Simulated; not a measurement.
The multiplicity was assumed; other spin states weren't computed. The geometry has Th symmetry (within 0.05 Å) and had no frequency check at the DFT level, so a distortion to lower symmetry isn't ruled out.

## FeH12O6 (charge +3), start 2 (charge 3, multiplicity 6)

All values below come from an electronic-structure code with PBE-D3(BJ)/def2-TZVP // r2SCAN-D4/def2-SVP.

| Item | Value |
|---|---|
| highest occupied spin orbital | -21.52 eV |
| charge on the central atom (Mulliken) | 0.81 e |
| total energy | -1720.7381 Ha |
| cost | very roughly 26 core-seconds |

```xyz
19

Fe     0.0000     0.0000     0.0000
O      2.0437    -0.0028     0.0005
H      2.6341     0.7809     0.0010
H      2.6320    -0.7881     0.0002
O     -2.0436     0.0026    -0.0008
H     -2.6339    -0.7812    -0.0015
H     -2.6320     0.7879    -0.0006
O      0.0026     2.0436     0.0014
H      0.0030     2.6324     0.7863
H      0.0035     2.6336    -0.7828
O     -0.0028    -2.0437    -0.0011
H     -0.0035    -2.6327    -0.7858
H     -0.0039    -2.6334     0.7832
O     -0.0005    -0.0012     2.0436
H      0.7839    -0.0025     2.6332
H     -0.7852    -0.0004     2.6328
O      0.0008     0.0014    -2.0437
H     -0.7835     0.0028    -2.6333
H      0.7856     0.0008    -2.6327
```
Charge +3, spin multiplicity 6.
